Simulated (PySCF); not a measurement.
# Property card for `C=C(C)N[CH][O-]` [radical]

Compound: C4H7NO (charge -1 and doublet state).
Numbering: `[CH2:1]=[C:2]([CH3:3])[NH:4][CH:5][O-:6]` (hydrogens: H7, H8 on C1; H9, H10, H11 on C3; H12 on N4; H13 on C5)

GFN2-xTB geometry:

```
Point group of the GFN2-xTB geometry                  : Cs
Rotational constants A, B, C of the GFN2-xTB geometry : 8.316, 2.088, 1.686 GHz
```

UKS B3LYP, pcH-1 on C H N O, non-relativistic, mean-field spin-orbit, GIAO (PySCF):

```
Isotropic g value                                                      : 2.00329
Principal g values                                                     : 2.00213, 2.00360, 2.00413
Spin squared ⟨S²⟩                                                      : 0.761
Largest Mulliken spin population                                       : 0.37 on C5
Largest isotropic hyperfine couplings (means over sets of like nuclei) : 1H -30.8 (H13), 13C +28.6 (C5), 1H -21.4 (H8), 17O -20.8 (O6), 1H -20.7 (H7) MHz
```

Monoisotopic mass of the ion (most abundant isotopes, electron mass counted): 85.0533 u.

⟨S²⟩ is 0.011 above the pure-spin value S(S + 1) = 0.75. The rotational constants make it an asymmetric top with κ = (2B − A − C)/(A − C) = -0.88, nearer the prolate limit (−1). g_iso is shifted by about +970 ppm from the free-electron value 2.002319; the principal values span 0.0020. With B = h/(8π²I), that is 505.379 GHz u Å² over I, the principal moments of inertia are 60.8, 242.1 and 299.7 u Å² (most abundant isotopes); the inertial defect Ic − Ia − Ib is -3.2 u Å² (zero for a rigid planar frame, negative otherwise). At 9.50 GHz, hν = g·μB·B₀ (B₀ the magnetic field) puts the centre of the isotropic spectrum, to first order, at 338.8 mT.

 GFN2-xTB frequencies show an imaginary mode (86i cm⁻¹), so this geometry is no minimum at that level. Whether the extra electron is bound in the gas phase wasn't checked; a finite basis holds it in any case. Hyperfine couplings depend on the geometry, which wasn't re-optimised at a DFT level. The unpaired spin is shared among atoms: the largest Mulliken spin population is 0.37. Couplings of like nuclei are plain means over topologically equivalent atoms, as if these changed places fast (by rotation of a methyl-like group, say); in this geometry the members of some sets differ.

Shape of the structure used: `[CH2:1]=[C:2]([CH3:3])[NH:4][CH:5][O-:6]`: C1–C2–N4–C5 180°, C2–N4–C5–O6 180°.

One conformer stands for the species.

Timing: the PySCF run behind this (13 atoms in its input) took 31 s of wall time on one thread of AMD EPYC 7B13, with a peak memory of 0.85 GiB. The host was shared with other jobs.
